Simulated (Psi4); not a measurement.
**H3O+ (oxonium) at PBE/cc-pVDZ (density fitting with def2-universal-jkfit, sweep point 3)**

Aim: the vertical ionisation energy of H3O+ (oxonium) at PBE/cc-pVDZ (density fitting with def2-universal-jkfit, sweep point 3), from 2 runs. The job is set up through a Python script.

The results are computed with Psi4 1.11.

**1. The structure to begin with**

H3O+: 4 atoms, total charge +1, spin state singlet. SMILES: `[OH3+]`. The coordinates come from a GFN2-xTB relaxation.

Bond lengths: O1–H2 0.983 Å, O1–H3 0.983 Å, O1–H4 0.984 Å. Angles: H2–O1–H3 112.0°, H2–O1–H4 112.0°, H3–O1–H4 112.0°.

**2. A single-point energy at PBE/cc-pVDZ (density fitting with def2-universal-jkfit, sweep point 3)**

Input file run.py:

```python
import psi4

psi4.set_memory('1600 MB')
psi4.set_num_threads(1)
psi4.set_output_file('psi4.out', False)

mol = psi4.geometry("""
1 1
O      0.37048081    -0.11531109    -0.10752542
H      0.40483603     1.73748979     0.03112379
H     -0.78123168    -0.69281139    -1.44692550
H      0.00591484    -0.92936731     1.52334602
units au
symmetry c1
""")

psi4.set_options(dict(reference='rks', puream=True, scf_type='df', dft_radial_points=99, dft_spherical_points=590, df_basis_scf='def2-universal-jkfit'))

E = psi4.energy('pbe/cc-pVDZ')
print(f'total energy {E:.8f} hartree = {E * 27.211386:.5f} eV')
```

Run with:

```
python run.py
```

psi4.out:

```text
[...]
  Running in c1 symmetry.
[...]
  Nuclear repulsion =   13.886771319558083
[...]
  Multiplicity = 1
[...]
  Nalpha       = 5
  Nbeta        = 5
[...]
    Number of basis functions: 29
[...]
   @DF-RKS iter   1:   -76.54431373781006    2.37248e-01   1.62806e-02 ADIIS/DIIS
[...]
   @DF-RKS iter   6:   -76.61900552197793   -4.41893e-08   2.34779e-07 DIIS
[...]
    Orbital Energies [Eh]
    ---------------------
    Doubly Occupied:
       1A    -19.198987     2A     -1.358669     3A     -0.876840
       4A     -0.876739     5A     -0.677532
[...]
  @DF-RKS Final Energy:   -76.61900552197793
   => Energetics <=
    Nuclear Repulsion Energy =             13.8867713195580826
    One-Electron Energy =                -128.3833422000642202
    Two-Electron Energy =                  47.1994767061064238
    DFT Exchange-Correlation Energy =      -9.3219113475782009
    Empirical Dispersion Energy =           0.0000000000000000
    VV10 Nonlocal Energy =                  0.0000000000000000
    Total Energy =                        -76.6190055219779254
[...]
 Multipole Moments:
 ------------------------------------------------------------------------------------
     Multipole            Electronic (a.u.)      Nuclear  (a.u.)        Total (a.u.)
 ------------------------------------------------------------------------------------
 L = 1.  Multiply by 2.5417464519 to convert [e a0] to [Debye]
 Dipole X            :          0.0152644           -0.6180902           -0.6028258
 Dipole Y            :         -0.0047612            0.1923788            0.1876176
 Dipole Z            :         -0.0044215            0.1793975            0.1749760
 Magnitude           :                                                    0.6551457
[...]
```

On the terminal:

```text
total energy -76.61900552 hartree = -2084.90933 eV
```

Wall time 3.9 s (1 thread of AMD EPYC 7B13 (Zen 3), shared host); peak memory 0.41 GiB.

**3. Doublet [H3O]2+**

Input file calc.py:

```python
import psi4

psi4.set_memory(1600000000)
psi4.set_num_threads(1)
psi4.core.set_output_file('run.log', False)

m = psi4.geometry("""
2 2
O      0.37048081    -0.11531109    -0.10752542
H      0.40483603     1.73748979     0.03112379
H     -0.78123168    -0.69281139    -1.44692550
H      0.00591484    -0.92936731     1.52334602
units au
symmetry c1
""")

options = {'reference': 'uks', 'puream': True, 'scf_type': 'df', 'dft_radial_points': 99, 'dft_spherical_points': 590, 'df_basis_scf': 'def2-universal-jkfit', 'maxiter': 150}
psi4.set_options(options)

e, wfn = psi4.energy('pbe/cc-pVDZ', molecule=m, return_wfn=True)
print(f'total energy {e:.8f} hartree = {e * 27.211386:.5f} eV')
for k, v in sorted(psi4.core.scalar_variables().items()):
    print(f'{k:45s} {v:18.10f}')
```

Run with:

```
python calc.py
```

run.log:

```text
[...]
  Running in c1 symmetry.
[...]
  Nuclear repulsion =   13.886771319558083
[...]
  Multiplicity = 2
[...]
  Nalpha       = 5
  Nbeta        = 4
[...]
    Number of basis functions: 29
[...]
   @DF-UKS iter   1:   -75.69836882968747    1.08319e+00   4.78252e-03 DIIS/ADIIS
[...]
   @DF-UKS iter   7:   -75.70886729142239   -4.98443e-09   2.46678e-07 DIIS
[...]
   @S^2 Observed:                7.520376072E-01
[...]
    Orbital Energies [Eh]
    ---------------------
    Alpha Occupied:
       1A    -19.803800     2A     -1.900021     3A     -1.378188
       4A     -1.378082     5A     -1.286485
    Alpha Virtual:
       6A     -0.639853     7A     -0.557677     8A     -0.557525
       9A     -0.179685    10A     -0.179638    11A     -0.129006
      12A     -0.018571    13A      0.154676    14A      0.154687
      15A      0.316984    16A      0.317061    17A      0.568450
      18A      0.696113    19A      0.992119    20A      0.992152
      21A      1.024623    22A      1.233297    23A      1.233649
      24A      1.403107    25A      2.085609    26A      2.085635
[...]
  @DF-UKS Final Energy:   -75.70886729142239
   => Energetics <=
    Nuclear Repulsion Energy =             13.8867713195580826
    One-Electron Energy =                -122.7408766095258983
    Two-Electron Energy =                  42.0682779716183504
    DFT Exchange-Correlation Energy =      -8.9230399730729228
    Empirical Dispersion Energy =           0.0000000000000000
    VV10 Nonlocal Energy =                  0.0000000000000000
    Total Energy =                        -75.7088672914223935
[...]
 Multipole Moments:
 ------------------------------------------------------------------------------------
     Multipole            Electronic (a.u.)      Nuclear  (a.u.)        Total (a.u.)
 ------------------------------------------------------------------------------------
 L = 1.  Multiply by 2.5417464519 to convert [e a0] to [Debye]
 Dipole X            :          0.0535409           -0.6180902           -0.5645494
 Dipole Y            :         -0.0168095            0.1923788            0.1755693
 Dipole Z            :         -0.0154237            0.1793975            0.1639738
 Magnitude           :                                                    0.6135372
[...]
```

The script printed:

```text
total energy -75.70886729 hartree = -2060.14321 eV
CURRENT ENERGY                                    -75.7088672914
CURRENT REFERENCE ENERGY                          -75.7088672914
DD SOLVATION ENERGY                                 0.0000000000
DFT FUNCTIONAL TOTAL ENERGY                       -75.7088672914
DFT TOTAL ENERGY                                  -75.7088672914
DFT VV10 ENERGY                                     0.0000000000
DFT XC ENERGY                                      -8.9230399731
GRID ELECTRONS ALPHA                                4.9999999971
GRID ELECTRONS BETA                                 4.0000000025
GRID ELECTRONS TOTAL                                8.9999999996
NUCLEAR REPULSION ENERGY                           13.8867713196
ONE-ELECTRON ENERGY                              -122.7408766095
PCM POLARIZATION ENERGY                             0.0000000000
PE ENERGY                                           0.0000000000
SCF ITERATION ENERGY                              -75.7088672914
SCF ITERATIONS                                      7.0000000000
SCF TOTAL ENERGY                                  -75.7088672914
TWO-ELECTRON ENERGY                                42.0682779716
XC GRID RADIAL POINTS                              99.0000000000
XC GRID SPHERICAL POINTS                          590.0000000000
XC GRID TOTAL POINTS                           225837.0000000000
```

Run time: 5.7 s. Hardware: 1 thread of AMD EPYC 7B13 (Zen 3), shared host; peak memory 0.41 GiB.

**4. Summary of results**

Level: PBE/cc-pVDZ (density fitting with def2-universal-jkfit, sweep point 3).

| quantity | value |
| --- | --- |
| singlet H3O+: total energy | -76.61901 Eh |
| singlet H3O+: HOMO energy | -18.44 eV |
| singlet H3O+: LUMO energy | -7.92 eV |
| singlet H3O+: HOMO–LUMO gap | 10.51 eV |
| doublet [H3O]2+: total energy | -75.70887 Eh |
| doublet [H3O]2+: HOMO energy (highest over α and β) | -35.01 eV |
| doublet [H3O]2+: LUMO energy (lowest over α and β) | -30.81 eV |
| doublet [H3O]2+: ⟨S²⟩ | 0.752 |
| vertical ionisation energy (to the doublet dication) | 24.766 eV |

The vertical ionisation energy comes to 24.77 eV (2390 kJ/mol). The negative HOMO energy of the first species, 18.44 eV, lies 6.33 eV below that difference.
